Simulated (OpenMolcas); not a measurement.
# HNO3 (peroxynitrous acid): a chain of runs

Aim: the energy (HF/ANO-L-VDZP), then the energy (CASSCF(4,4)/ANO-L-VDZP), then a single-point energy (CASPT2(4,4)/ANO-L-VDZP) of HNO3 (peroxynitrous acid). 

The results are computed with OpenMolcas 26.06.

## Step 1: The system as given

The species is HNO3 (5 atoms), meant as a singlet with charge 0. SMILES: `O=NOO`. The coordinates come from a PBE0-D4/def2-TZVP relaxation. This is one conformer, not always the lowest.

Bond lengths: O1–N2 1.180 Å, N2–O3 1.353 Å, O3–O4 1.401 Å, O4–H5 0.984 Å. Angles: O1–N2–O3 114.6°, N2–O3–O4 114.1°, O3–O4–H5 101.0°.

## Step 2: A single-point energy at HF/ANO-L-VDZP (run 1)

The input, step1.inp:

```
* HNO3 Hartree-Fock

&gateway
 coord
 5
 bohr
 O      0.25766416    -1.57850713     1.85015526
 N     -1.64740654    -1.18731492     0.75738333
 O     -1.46470782     0.54524268    -1.11304869
 O      0.96111471     1.56257674    -1.41266476
 H      1.89335440     0.65800264    -0.08178735
 basis=ANO-L-VDZP
 group=NoSym

&seward

&scf
 prorbitals=0
```

Launch:

```console
$ export MOLCAS_MEM=1860
$ pymolcas step1.inp > step1.log
```

The log of the run:

```text
--- Start Module: gateway ---
[...]
--- Stop Module: gateway /rc=_RC_ALL_IS_WELL_ ---
--- Start Module: seward ---
[...]
      Basis functions           61
--- Stop Module: seward /rc=_RC_ALL_IS_WELL_ ---
[...]
--- Start Module: scf ---
[...]
       Convergence after  14 Iterations
[...]
::    Total SCF energy                               -279.4917476031
[...]
      Total spin, S                                     0.0000000000
[...]
      Total electronic charge=   32.000000
      Total            charge=   -0.000000
[...]
      Dipole Moment (debye):
      Origin of the operator (angstrom)=   -0.2108   -0.0630   -0.0024
                   X=  6.6039E-01               Y= -4.1111E-01               Z=  6.8654E-01           Total=  1.0375E+00
      Quadrupole Moment (debye*angstrom):
[...]
--- Stop Module: scf /rc=_RC_ALL_IS_WELL_ ---
[...]
```

Run time: 6 s. Hardware: 1 thread of Arm Neoverse V1, shared host; peak memory 0.4 GiB.

## Step 3: A single-point energy at CASSCF(4,4)/ANO-L-VDZP (run 2)

The input, step2.inp:

```
>>> EXPORT MOLCAS_PRINT=2
&GATEWAY
COORD
5
bohr
O      0.25766416    -1.57850713     1.85015526
N     -1.64740654    -1.18731492     0.75738333
O     -1.46470782     0.54524268    -1.11304869
O      0.96111471     1.56257674    -1.41266476
H      1.89335440     0.65800264    -0.08178735
BASIS = ANO-L-VDZP
GROUP = NoSym
&SEWARD
&RASSCF
FILEORB = $CurrDir/step1.ScfOrb
SPIN = 1
NACTEL = 4 0 0
INACTIVE = 14
RAS2 = 4
ORBLISTING = Nothing
```

Launch:

```console
$ export MOLCAS_MEM=1860
$ pymolcas step2.inp > step2.log
```

The log of the run:

```text
--- Start Module: gateway ---
[...]
--- Stop Module: gateway /rc=_RC_ALL_IS_WELL_ ---
--- Start Module: seward ---
[...]
      Basis functions           61
--- Stop Module: seward /rc=_RC_ALL_IS_WELL_ ---
[...]
--- Start Module: rasscf ---
[...]
      Number of active orbitals                  4
[...]
      Spin quantum number                      0.0
[...]
      Active orbitals                            4
[...]
      Number of CSFs                            20
[...]
      Number of root(s) required                 1
[...]
 ###    WARNING: Large orbital rotation.                                     ###
 ###############################################################################
      Molecular orbital  18 of symmetry 1 MO space 2  weight is    0.183423
[...]
      Convergence after 31 iterations
[...]
      printout of CI-coefficients larger than  0.05 for root  1
      energy=    -279.575994
      conf/sym  1111     Coeff  Weight
             1  2200  -0.97567 0.95193
             6  2020   0.16974 0.02881
            10  udud   0.08522 0.00726
            14  0202   0.07079 0.00501
            15  uudd   0.07689 0.00591
      Natural orbitals and occupation numbers for root  1
      sym 1:   1.975244   1.927373   0.072461   0.024921
      ************************************************************************************************************************
      *                                                    Final results                                                     *
[...]
::    RASSCF root number  1 Total energy:   -279.57599414
[...]
      Total electronic charge=   32.000000
      Total            charge=   -0.000000
[...]
      Dipole Moment (debye):
      Origin of the operator (angstrom)=   -0.2108   -0.0630   -0.0024
                   X=  9.5363E-01               Y= -6.7035E-01               Z=  1.0768E+00           Total=  1.5869E+00
      Quadrupole Moment (debye*angstrom):
[...]
--- Stop Module: rasscf /rc=_RC_ALL_IS_WELL_ ---
[...]
```

Run time: 8.1 s. Hardware: 1 thread of Arm Neoverse V1, shared host; peak memory 0.4 GiB.

## Step 4: The energy at CASPT2(4,4)/ANO-L-VDZP (ipea shift 0.25 Eh, pt2 variant SS) (run 3)

The input, step3.inp:

```
>>> EXPORT MOLCAS_PRINT=2
&GATEWAY
Coord
5
bohr
O      0.25766416    -1.57850713     1.85015526
N     -1.64740654    -1.18731492     0.75738333
O     -1.46470782     0.54524268    -1.11304869
O      0.96111471     1.56257674    -1.41266476
H      1.89335440     0.65800264    -0.08178735
Basis=ANO-L-VDZP
Group=NoSym
&SEWARD
&RASSCF
FileOrb=$CurrDir/step2.RasOrb
Spin=1
Nactel=4 0 0
Inactive=14
Ras2=4
OrbListing=Nothing
&CASPT2
Imaginary=0.2
```

Launch:

```console
$ export MOLCAS_MEM=1860
$ pymolcas step3.inp > step3.log
```

The log of the run:

```text
--- Start Module: gateway ---
[...]
--- Stop Module: gateway /rc=_RC_ALL_IS_WELL_ ---
[...]
      Basis functions           61
[...]
--- Start Module: rasscf ---
[...]
      Number of active orbitals                  4
[...]
      Spin quantum number                      0.0
[...]
      Active orbitals                            4
[...]
      Number of CSFs                            20
[...]
      Number of root(s) required                 1
[...]
      Convergence after  4 iterations
[...]
      printout of CI-coefficients larger than  0.05 for root  1
      energy=    -279.575994
      conf/sym  1111     Coeff  Weight
             1  2200  -0.97567 0.95193
             6  2020   0.16974 0.02881
            10  udud   0.08522 0.00726
            14  0202   0.07079 0.00501
            15  uudd   0.07689 0.00591
      Natural orbitals and occupation numbers for root  1
      sym 1:   1.975244   1.927374   0.072461   0.024921
      ************************************************************************************************************************
      *                                                    Final results                                                     *
[...]
::    RASSCF root number  1 Total energy:   -279.57599414
[...]
      Total electronic charge=   32.000000
      Total            charge=   -0.000000
[...]
      Dipole Moment (debye):
      Origin of the operator (angstrom)=   -0.2108   -0.0630   -0.0024
                   X=  9.5363E-01               Y= -6.7033E-01               Z=  1.0768E+00           Total=  1.5869E+00
      Quadrupole Moment (debye*angstrom):
[...]
--- Stop Module: rasscf /rc=_RC_ALL_IS_WELL_ ---
[...]
--- Start Module: caspt2 ---
[...]
      E2 (Variational):          -0.6449407594
      Total energy:            -280.2209348993
[...]
      Reference weight:           0.83945
[...]
::    CASPT2 Root  1     Total energy:   -280.22093490
[...]
--- Stop Module: caspt2 /rc=_RC_ALL_IS_WELL_ ---
[...]
```

Run time: 6.3 s. Hardware: 1 thread of Arm Neoverse V1, shared host; peak memory 0.4 GiB.

## Step 5: Results

| quantity | value |
| --- | --- |
| run 1, HF/ANO-L-VDZP: total energy | -279.49175 Eh |
| run 1, HF/ANO-L-VDZP: dipole moment | 1.04 D |
| run 1, HF/ANO-L-VDZP: HOMO energy | -13.68 eV |
| run 1, HF/ANO-L-VDZP: LUMO energy | 1.80 eV |
| run 1, HF/ANO-L-VDZP: HOMO–LUMO gap | 15.47 eV |
| run 2, CASSCF(4,4)/ANO-L-VDZP: total energy | -279.57599 Eh |
| run 2, CASSCF(4,4)/ANO-L-VDZP: dipole moment (CASSCF density) | 1.59 D |
| run 3, CASPT2(4,4)/ANO-L-VDZP: total energy | -280.22093 Eh |
| run 3, CASPT2(4,4)/ANO-L-VDZP: dipole moment (CASSCF density) | 1.59 D |

What this shows: Mulliken charges (run 3, CASPT2(4,4)/ANO-L-VDZP) of the CASSCF density run from -0.14 on O1 to +0.20 on N2; they depend strongly on the basis.
